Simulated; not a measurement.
Enthalpy of formation (eV/atom) of solids drawn from the class of oxides, at two levels: LDA (PAW), and PBEsol (PAW).

| solid | LDA | PBEsol |
|---|---|---|
| CaWO₄ (I4₁/a, No. 88) | -2.964 | -2.700 |
| rock-salt MgO | -3.054 | -2.768 |
| rock-salt CdO | -1.249 | -1.070 |
| Tl₂O (R-3m, No. 166) | -0.666 | -0.560 |
| CaMoO₄ (I4₁/a, No. 88) | -2.851 | -2.591 |
| SrMoO₄ (I4₁/a, No. 88) | -2.851 | ? |
| ZnWO₄ (P2/c, No. 13) | -2.248 | -1.989 |
| rutile PbO₂ | -1.104 | -0.874 |
| BiOCl (P4/nmm, No. 129) | -1.542 | -1.342 |

Estimate the withheld PBEsol value from the other rows.

One way: carry over the difference of the closest relative. The differences PBEsol − LDA of the other rows, in order: 0.106, 0.179, 0.200, 0.230, 0.259, 0.260, 0.264, 0.286. CaMoO₄, with the same space group and the same LDA value, has 0.260. SrMoO₄ (I4₁/a, No. 88): -2.851 + (0.260) = -2.591 eV/atom; the run gives -2.607 eV/atom. The differences spread from 0.106 to 0.286, so such an estimate is rough.

In every row PBEsol gives the larger (less negative) value.

Database compounds that came out metallic weren't drawn.

Spin–orbit coupling is left out, also for the solids with elements from indium on (CaWO4, Tl2O, ZnWO4, rutile PbO2, BiOCl); its size isn't shown.

The solid named is at each level's own relaxed cell; a reference phase can be a single point on another level's cell. The program's density-functional and Hartree–Fock values are scalar-relativistic unless marked +SOC, with PAW data made under PBE.
